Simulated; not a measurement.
## Nudged elastic band run: C2H5NS2

Input:

```yaml
crystal:
  periodic: [false, false, false]
  atoms:
    - { symbol: "N", position_ang: [-1.014452, -0.595764, -1.057504] }
    - { symbol: C, position_ang: [-0.199471, -0.81562, 0.059194] }
    - { symbol: S, position_ang: [1.654436, -0.654274, -0.015092] }
    - { symbol: C, position_ang: [0.363301, 0.294406, 0.841951] }
    - { symbol: S, position_ang: [-0.014765, 1.98513, 0.349075] }
    - { symbol: H, position_ang: [-0.716789, 0.18686, -1.609511] }
    - { symbol: H, position_ang: [-1.080885, -1.409079, -1.63969] }
    - { symbol: H, position_ang: [-0.496134, -1.684669, 0.632646] }
    - { symbol: H, position_ang: [0.37812, 0.160703, 1.916376] }
    - { symbol: H, position_ang: [1.209939, 2.481005, 0.525455] }
basis:
  gaussian: { orbitals: def2-SVP }
hamiltonian:
  xc: hf
neb:
  order_check: false
  images: 5
  f_tol: 0.05
  max_iterations: 60
  final_atoms:
    - { symbol: "N", position_ang: [-0.85504238, -0.61408177, -1.19081048] }
    - { symbol: C, position_ang: [-0.15740921, -1.5377963, -0.40615053] }
    - { symbol: S, position_ang: [2.05433693, -1.06270762, 1.3624272] }
    - { symbol: C, position_ang: [0.84104096, -1.30591993, 0.40252673] }
    - { symbol: S, position_ang: [-0.16605889, 2.69746039, 0.7478001] }
    - { symbol: H, position_ang: [-0.73963871, 0.33872166, -0.89503486] }
    - { symbol: H, position_ang: [-1.82975733, -0.83593786, -1.26443195] }
    - { symbol: H, position_ang: [-0.44317644, -2.57974803, -0.51582763] }
    - { symbol: H, position_ang: [0.39930791, 1.88914888, 1.64758171] }
    - { symbol: H, position_ang: [0.97969716, 2.95955857, 0.11481972] }
  initial_path:
    images:
      - { positions_ang: [[-1.014452, -0.595764, -1.057504], [-0.199471, -0.81562, 0.059194], [1.654436, -0.654274, -0.015092], [0.363301, 0.294406, 0.841951], [-0.014765, 1.98513, 0.349075], [-0.716789, 0.18686, -1.609511], [-1.080885, -1.409079, -1.63969], [-0.496134, -1.684669, 0.632646], [0.37812, 0.160703, 1.916376], [1.209939, 2.481005, 0.525455]] }
      - { positions_ang: [[-1.02564874, -0.65590067, -1.0278621], [-0.17317816, -0.86870251, 0.07064187], [1.59135917, -0.63815287, -0.13996989], [0.45117191, 0.2479956, 0.84202592], [0.05691381, 1.92721808, 0.41550415], [-0.833287, 0.2147301, -1.48370653], [-0.98304266, -1.35132121, -1.6951475], [-0.39723736, -1.756183, 0.62256552], [0.09835861, 0.42554614, 1.88003779], [1.29789041, 2.40346833, 0.51881076]] }
      - { positions_ang: [[-1.03684548, -0.71603734, -0.99822019], [-0.14688531, -0.92178502, 0.08208975], [1.52828235, -0.62203174, -0.26484778], [0.53904281, 0.2015852, 0.84210083], [0.12859263, 1.86930617, 0.48193331], [-0.94978499, 0.2426002, -1.35790205], [-0.88520032, -1.29356341, -1.750605], [-0.29834072, -1.82769699, 0.61248504], [-0.18140279, 0.69038927, 1.84369957], [1.38584183, 2.32593167, 0.51216652]] }
      - { positions_ang: [[-1.04804222, -0.77617401, -0.96857829], [-0.12059247, -0.97486754, 0.09353762], [1.46520552, -0.60591061, -0.38972566], [0.62691372, 0.1551748, 0.84217575], [0.20027144, 1.81139425, 0.54836246], [-1.06628299, 0.2704703, -1.23209758], [-0.78735798, -1.23580562, -1.8060625], [-0.19944407, -1.89921099, 0.60240456], [-0.46116418, 0.95523241, 1.80736136], [1.47379324, 2.248395, 0.50552228]] }
      - { positions_ang: [[-0.98370894, -0.72214326, -1.04265568], [-0.13286472, -1.16251046, -0.0730251], [1.66158266, -0.75817628, 0.19432529], [0.69828947, -0.33185678, 0.69562608], [0.07816133, 2.10674963, 0.61484167], [-0.95740157, 0.29322075, -1.11974334], [-1.13482443, -1.10251637, -1.62551899], [-0.2806882, -2.12605667, 0.2296605], [-0.17434015, 1.2665379, 1.75410148], [1.30909455, 2.48544952, 0.37528809]] }
      - { positions_ang: [[-0.91937566, -0.66811251, -1.11673308], [-0.14513696, -1.35015338, -0.23958782], [1.8579598, -0.91044195, 0.77837624], [0.76966521, -0.81888835, 0.5490764], [-0.04394878, 2.40210501, 0.68132089], [-0.84852014, 0.3159712, -1.0073891], [-1.48229088, -0.96922711, -1.44497547], [-0.36193232, -2.35290235, -0.14308357], [0.11248388, 1.57784339, 1.7008416], [1.14439585, 2.72250405, 0.2450539]] }
      - { positions_ang: [[-0.85504238, -0.61408177, -1.19081048], [-0.15740921, -1.5377963, -0.40615053], [2.05433693, -1.06270762, 1.3624272], [0.84104096, -1.30591993, 0.40252673], [-0.16605889, 2.69746039, 0.7478001], [-0.73963871, 0.33872166, -0.89503486], [-1.82975733, -0.83593786, -1.26443195], [-0.44317644, -2.57974803, -0.51582763], [0.39930791, 1.88914888, 1.64758171], [0.97969716, 2.95955857, 0.11481972]] }
```

Command:

```bash
$ dft run input.yaml --threads 2 --pin off --max-ram 3072MiB --backend cpu --events-out ev --progress --plain --runs-dir out
```

Output, in part (warnings, iteration lines):

```
NEB end point (image 0): max|allowed force component| = 1.042e-2 eV/Å (the criterion of neb.relax_end_points is 1.000e-2)
WARN: NEB end point (image 6): max|allowed force component| = 6.393e-2 eV/Å (the criterion of neb.relax_end_points is 1.000e-2). That is over neb.f_tol: it is no minimum, so the barrier can be far off. Relax it first
NEB iter   1: max|band force component| = 8.412e1 eV/Å  barrier→ = 20.5043 eV  barrier← = 19.7519 eV  Δτ_max = 0.2000 Å  (311 SCF iters)
NEB iter   2: max|band force component| = 1.870e1 eV/Å  barrier→ = 5.7488 eV  barrier← = 4.9964 eV  Δτ_max = 0.2000 Å  (206 SCF iters)
NEB iter   3: max|band force component| = 9.578e0 eV/Å  barrier→ = 5.0168 eV  barrier← = 4.2644 eV  Δτ_max = 0.1987 Å  (195 SCF iters)
NEB iter   4: max|band force component| = 4.145e0 eV/Å  barrier→ = 4.7909 eV  barrier← = 4.0385 eV  Δτ_max = 0.1996 Å  (197 SCF iters)
NEB iter   5: max|band force component| = 4.185e0 eV/Å  barrier→ = 3.9942 eV  barrier← = 3.2418 eV  Δτ_max = 0.1975 Å  (211 SCF iters)
NEB iter   6: max|band force component| = 3.518e0 eV/Å  barrier→ = 4.2664 eV  barrier← = 3.5141 eV  Δτ_max = 0.0998 Å  (214 SCF iters)
NEB iter   7: max|band force component| = 2.494e0 eV/Å  barrier→ = 4.1597 eV  barrier← = 3.4074 eV  Δτ_max = 0.0990 Å  (211 SCF iters)
NEB iter   8: max|band force component| = 2.304e0 eV/Å  barrier→ = 3.7182 eV  barrier← = 2.9658 eV  Δτ_max = 0.1005 Å  (214 SCF iters)
NEB iter   9: max|band force component| = 1.459e0 eV/Å  barrier→ = 3.5180 eV  barrier← = 2.7657 eV  Δτ_max = 0.1009 Å  (203 SCF iters)
NEB iter  10: max|band force component| = 9.214e-1 eV/Å  barrier→ = 3.4019 eV  barrier← = 2.6495 eV  Δτ_max = 0.0999 Å  (200 SCF iters)
NEB iter  11: max|band force component| = 1.562e0 eV/Å  barrier→ = 3.2567 eV  barrier← = 2.5043 eV  Δτ_max = 0.0508 Å  (219 SCF iters)
NEB iter  12: max|band force component| = 1.724e0 eV/Å  barrier→ = 3.1394 eV  barrier← = 2.3870 eV  Δτ_max = 0.0504 Å  (222 SCF iters)
NEB iter  13: max|band force component| = 1.214e0 eV/Å  barrier→ = 3.0410 eV  barrier← = 2.2886 eV  Δτ_max = 0.1001 Å  (221 SCF iters)
NEB iter  14: max|band force component| = 8.215e-1 eV/Å  barrier→ = 2.9095 eV  barrier← = 2.1571 eV  Δτ_max = 0.1010 Å  (216 SCF iters)
NEB iter  15: max|band force component| = 9.916e-1 eV/Å  barrier→ = 2.7829 eV  barrier← = 2.0306 eV  Δτ_max = 0.0503 Å  (215 SCF iters)
NEB iter  16: max|band force component| = 9.162e-1 eV/Å  barrier→ = 2.7031 eV  barrier← = 1.9508 eV  Δτ_max = 0.0499 Å  (218 SCF iters)
NEB iter  17: max|band force component| = 8.148e-1 eV/Å  barrier→ = 2.6197 eV  barrier← = 1.8673 eV  Δτ_max = 0.0502 Å  (223 SCF iters)
NEB iter  18: max|band force component| = 8.246e-1 eV/Å  barrier→ = 2.5019 eV  barrier← = 1.7495 eV  Δτ_max = 0.0502 Å  (224 SCF iters)
NEB iter  19: max|band force component| = 7.979e-1 eV/Å  barrier→ = 2.4122 eV  barrier← = 1.6599 eV  Δτ_max = 0.0501 Å  (223 SCF iters)
NEB iter  20: max|band force component| = 7.210e-1 eV/Å  barrier→ = 2.3905 eV  barrier← = 1.6381 eV  Δτ_max = 0.0502 Å  (223 SCF iters)
NEB iter  21: max|band force component| = 6.670e-1 eV/Å  barrier→ = 2.3486 eV  barrier← = 1.5963 eV  Δτ_max = 0.0501 Å  (225 SCF iters)
NEB iter  22: max|band force component| = 6.487e-1 eV/Å  barrier→ = 2.3125 eV  barrier← = 1.5602 eV  Δτ_max = 0.0501 Å  (225 SCF iters)
NEB iter  23: max|band force component| = 7.830e-1 eV/Å  barrier→ = 2.2812 eV  barrier← = 1.5288 eV  Δτ_max = 0.0500 Å  (220 SCF iters)
NEB iter  24: max|band force component| = 8.788e-1 eV/Å  barrier→ = 2.2615 eV  barrier← = 1.5091 eV  Δτ_max = 0.0998 Å  (227 SCF iters)
NEB iter  25: max|band force component| = 1.057e0 eV/Å  barrier→ = 2.1967 eV  barrier← = 1.4443 eV  Δτ_max = 0.2000 Å  (219 SCF iters)
NEB iter  26: max|band force component| = 1.510e0 eV/Å  barrier→ = 2.4598 eV  barrier← = 1.7075 eV  Δτ_max = 0.1013 Å  (208 SCF iters)
NEB iter  27: max|band force component| = 1.014e0 eV/Å  barrier→ = 2.3565 eV  barrier← = 1.6042 eV  Δτ_max = 0.1006 Å  (215 SCF iters)
NEB iter  28: max|band force component| = 7.863e-1 eV/Å  barrier→ = 2.5929 eV  barrier← = 1.8405 eV  Δτ_max = 0.2000 Å  (213 SCF iters)
NEB iter  29: max|band force component| = 1.324e0 eV/Å  barrier→ = 3.0183 eV  barrier← = 2.2659 eV  Δτ_max = 0.1005 Å  (217 SCF iters)
NEB iter  30: max|band force component| = 1.510e0 eV/Å  barrier→ = 2.9803 eV  barrier← = 2.2280 eV  Δτ_max = 0.0515 Å  (207 SCF iters)
NEB iter  31: max|band force component| = 1.501e0 eV/Å  barrier→ = 2.7924 eV  barrier← = 2.0400 eV  Δτ_max = 0.0499 Å  (210 SCF iters)
NEB iter  32: max|band force component| = 1.337e0 eV/Å  barrier→ = 2.6540 eV  barrier← = 1.9017 eV  Δτ_max = 0.1001 Å  (209 SCF iters)
NEB iter  33: max|band force component| = 1.344e0 eV/Å  barrier→ = 2.4124 eV  barrier← = 1.6601 eV  Δτ_max = 0.1008 Å  (205 SCF iters)
NEB iter  34: max|band force component| = 1.359e0 eV/Å  barrier→ = 2.1907 eV  barrier← = 1.4383 eV  Δτ_max = 0.1011 Å  (205 SCF iters)
NEB iter  35: max|band force component| = 1.677e0 eV/Å  barrier→ = 2.0061 eV  barrier← = 1.2537 eV  Δτ_max = 0.0500 Å  (207 SCF iters)
NEB iter  36: max|band force component| = 9.672e-1 eV/Å  barrier→ = 1.8920 eV  barrier← = 1.1397 eV  Δτ_max = 0.0502 Å  (211 SCF iters)
NEB iter  37: max|band force component| = 5.410e-1 eV/Å  barrier→ = 1.8353 eV  barrier← = 1.0830 eV  Δτ_max = 0.0978 Å  (195 SCF iters)
NEB iter  38: max|band force component| = 6.144e-1 eV/Å  barrier→ = 1.7857 eV  barrier← = 1.0333 eV  Δτ_max = 0.0490 Å  (196 SCF iters)
NEB iter  39: max|band force component| = 9.771e-1 eV/Å  barrier→ = 1.7939 eV  barrier← = 1.0415 eV  Δτ_max = 0.0246 Å  (197 SCF iters)
NEB iter  40: max|band force component| = 2.091e0 eV/Å  barrier→ = 1.7945 eV  barrier← = 1.0421 eV  CI = image 4  Δτ_max = 0.0490 Å  (201 SCF iters)
NEB iter  41: max|band force component| = 2.003e0 eV/Å  barrier→ = 1.7982 eV  barrier← = 1.0458 eV  CI = image 4  Δτ_max = 0.0984 Å  (193 SCF iters)
NEB iter  42: max|band force component| = 1.649e0 eV/Å  barrier→ = 1.9629 eV  barrier← = 1.2105 eV  CI = image 4  Δτ_max = 0.1974 Å  (207 SCF iters)
NEB iter  43: max|band force component| = 1.656e0 eV/Å  barrier→ = 2.0026 eV  barrier← = 1.2502 eV  CI = image 4  Δτ_max = 0.0992 Å  (195 SCF iters)
NEB iter  44: max|band force component| = 1.803e0 eV/Å  barrier→ = 2.0981 eV  barrier← = 1.3457 eV  CI = image 4  Δτ_max = 0.1962 Å  (204 SCF iters)
NEB iter  45: max|band force component| = 2.728e0 eV/Å  barrier→ = 2.2293 eV  barrier← = 1.4769 eV  CI = image 4  Δτ_max = 0.0982 Å  (211 SCF iters)
NEB iter  46: max|band force component| = 1.473e0 eV/Å  barrier→ = 2.3400 eV  barrier← = 1.5877 eV  CI = image 4  Δτ_max = 0.1999 Å  (207 SCF iters)
NEB iter  47: max|band force component| = 3.032e0 eV/Å  barrier→ = 2.7117 eV  barrier← = 1.9593 eV  CI = image 4  Δτ_max = 0.0984 Å  (219 SCF iters)
NEB iter  48: max|band force component| = 3.106e0 eV/Å  barrier→ = 2.8654 eV  barrier← = 2.1130 eV  CI = image 4  Δτ_max = 0.0976 Å  (216 SCF iters)
NEB iter  49: max|band force component| = 3.226e0 eV/Å  barrier→ = 2.9419 eV  barrier← = 2.1896 eV  CI = image 4  Δτ_max = 0.2000 Å  (216 SCF iters)
NEB iter  50: max|band force component| = 2.603e0 eV/Å  barrier→ = 2.9665 eV  barrier← = 2.2141 eV  CI = image 4  Δτ_max = 0.1945 Å  (206 SCF iters)
NEB iter  51: max|band force component| = 2.030e0 eV/Å  barrier→ = 2.8204 eV  barrier← = 2.0680 eV  CI = image 4  Δτ_max = 0.1954 Å  (205 SCF iters)
NEB iter  52: max|band force component| = 1.629e0 eV/Å  barrier→ = 2.5288 eV  barrier← = 1.7764 eV  CI = image 4  Δτ_max = 0.1940 Å  (203 SCF iters)
NEB iter  53: max|band force component| = 1.347e0 eV/Å  barrier→ = 2.0974 eV  barrier← = 1.3450 eV  CI = image 4  Δτ_max = 0.1889 Å  (206 SCF iters)
NEB iter  54: max|band force component| = 2.496e0 eV/Å  barrier→ = 2.1370 eV  barrier← = 1.3846 eV  CI = image 4  Δτ_max = 0.0982 Å  (206 SCF iters)
NEB iter  55: max|band force component| = 2.186e0 eV/Å  barrier→ = 2.2583 eV  barrier← = 1.5059 eV  CI = image 4  Δτ_max = 0.1982 Å  (204 SCF iters)
NEB iter  56: max|band force component| = 3.735e0 eV/Å  barrier→ = 2.6492 eV  barrier← = 1.8968 eV  CI = image 4  Δτ_max = 0.0983 Å  (212 SCF iters)
NEB iter  57: max|band force component| = 3.067e0 eV/Å  barrier→ = 2.7752 eV  barrier← = 2.0228 eV  CI = image 4  Δτ_max = 0.1951 Å  (207 SCF iters)
NEB iter  58: max|band force component| = 2.197e0 eV/Å  barrier→ = 2.6824 eV  barrier← = 1.9300 eV  CI = image 4  Δτ_max = 0.2000 Å  (205 SCF iters)
NEB iter  59: max|band force component| = 5.925e-1 eV/Å  barrier→ = 2.6166 eV  barrier← = 1.8643 eV  CI = image 4  Δτ_max = 0.2000 Å  (217 SCF iters)
NEB iter  60: max|band force component| = 9.234e-1 eV/Å  barrier→ = 2.5700 eV  barrier← = 1.8177 eV  CI = image 4  Δτ_max = 0.0998 Å  (211 SCF iters)
Error: NEB band did not converge after 60 iterations: max|band force component| = 9.23e-1 eV/Å (threshold 5.0e-2); raise `neb.max_iterations` in a new run, which can start from the last band evaluated (`neb.initial_path`, with `crystal.atoms` and `neb.final_atoms` set to its first and last images), …
```

It did not converge within its limit. The band didn't meet its force threshold, so its energies are provisional: the largest band force was still 0.92 eV/Å, and over the last iterations the top moved between 2.57 and 2.68 eV. Neighbouring images lie up to 1.7 Å apart, so the band is torn or far too coarse. The end points aren't both relaxed to the band's threshold either. The orbitals stay closed-shell, which can raise the energy where a bond breaks towards radicals; this wasn't checked here.

Final band (atoms are numbered from 1 in the order of the input):

```tsv
image	path coordinate (Å)	energy (eV)	C2–S3 (Å)	C4–S5 (Å)	C4–H9 (Å)
0	0.00	0.00	1.86	1.80	1.08
1	1.66	0.63	2.37	1.87	1.08
2	3.32	0.67	2.68	3.16	1.09
3	4.98	0.44	2.72	3.59	1.08
4	6.66	2.57	2.79	2.94	1.32
5	7.81	0.82	2.87	3.68	2.71
6	8.96	0.75	2.87	4.14	3.46
```

Time of the run: 4.3 min on 2 threads of Intel(R) Xeon(R) 6975P-C (Granite Rapids), on a shared host, peak memory 0.23 GiB.
